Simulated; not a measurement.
# hcp Sc

The numbers are results of PBE (plane waves, PAW), not measurements.

Run with plane-wave cutoff 500 eV, 5×5×5 k mesh, Fermi–Dirac smearing 0.1 eV, cell of 36 sites, scalar-relativistic PAW data made under PBE.

Cell: relaxed at this level.

```yaml
vacancy_formation_energy: 1.92 eV
vacancy_formation_energy_before_relaxation: 1.98 eV
```

Note: energies are extrapolated to zero smearing, and mesh and cell size move such values by some hundredths of an eV or more.

The computed numbers hold no vibrational or temperature effects.

The program is a quantum-chemistry and plane-wave code.
